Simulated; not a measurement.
in.yaml

```yaml
crystal:
  periodic: [false, false, false]
  atoms:
    - {symbol: O, position_ang: [-1.109673, -0.231644, 0.000000]}
    - {symbol: H, position_ang: [-1.358982, 0.694932, 0.000000]}
    - {symbol: H, position_ang: [0.514327, -0.231644, 0.000000]}
    - {symbol: Si, position_ang: [1.954327, -0.231644, 0.000000]}
basis:
  gaussian: {orbitals: cc-pVDZ}
magnetization: {spin_polarized: false, initial_magnetization: 2}
correlation: {method: sc_nevpt2, electrons: outside_noble_gas, active_space: {window: {electrons: 4, orbitals: 4}}}
```

```sh
$ dft run in.yaml --threads 1 --pin off --events-out ev --progress --plain --max-ram 2393MiB
```

Q: Roughly how long does this take on 1 thread of Arm Neoverse V1, shared host, and how much host memory?

A: 4.1 s wall and 0.15 GiB.

```
401 factors; integrals over basis functions are off by at most 1.5e-3 eV
mean field evaluation 1: about -9919.9800 eV, gradient 4.1e1 eV
mean field evaluation 2: about -9920.0015 eV, gradient 4.1e1 eV
mean field evaluation 4: about -9923.0265 eV, gradient 2.2e1 eV
mean field evaluation 8: about -9926.4381 eV, gradient 3.6e0 eV
mean field evaluation 16: about -9926.5336 eV, gradient 7.6e-2 eV
mean field evaluation 32: about -9926.5037 eV, gradient 1.1e-1 eV
mean field evaluation 64: about -9925.9964 eV, gradient 7.1e-7 eV
mean field evaluation 96: about -9926.5332 eV, gradient 8.0e-3 eV
mean field evaluation 128: about -9926.5317 eV, gradient 4.0e-1 eV
mean field evaluation 160: about -9926.5336 eV, gradient 7.8e-2 eV
mean field evaluation 192: about -9926.5211 eV, gradient 7.7e-1 eV
mean field evaluation 224: about -9926.5337 eV, gradient 1.7e-2 eV
mean field -9926.53369715 eV, -364.7933849239 hartree, gradient 9.2e-6 eV, S^2 2.000000; 15 other end points of the search recorded, 0 dependent functions left out
reference -9926.53369715 eV, -364.7933849239 hartree; 13, 11 occupied and 29, 31 virtual orbitals, 401 factors
state -9927.14985233 eV, -364.8160282094 hartree
state -9927.14985233 eV, -364.8160282094 hartree; corrected -9932.98274437 eV, -365.0303830380 hartree
state -9926.93608118 eV, -364.8081722643 hartree
state -9926.93608118 eV, -364.8081722643 hartree; corrected -9932.95628871 eV, -365.0294108104 hartree
state -9927.14985233 eV, -364.8160282094 hartree; corrected -9932.98274437 eV, -365.0303830380 hartree
state -9927.01314632 eV, -364.8110043560 hartree
state -9927.01314632 eV, -364.8110043560 hartree; corrected -9933.04528703 eV, -365.0326814384 hartree
state -9927.01314632 eV, -364.8110043560 hartree; corrected -9933.04528703 eV, -365.0326814384 hartree
the orbitals are reached from a further start. From the first start the search ends at -9927.14984586 eV, -364.8160279713 hartree
WARN: the results are in doubt because another end's mean lies 0.137 eV lower, and its corrected mean 0.063 eV higher
Total energy: -9933.04528703 eV, -365.0326814384 hartree
In doubt: another end's mean lies 0.137 eV lower, and its corrected mean 0.063 eV higher
```

For the same geometry and basis UCCSDT(Q) lies 1129.5 meV lower.
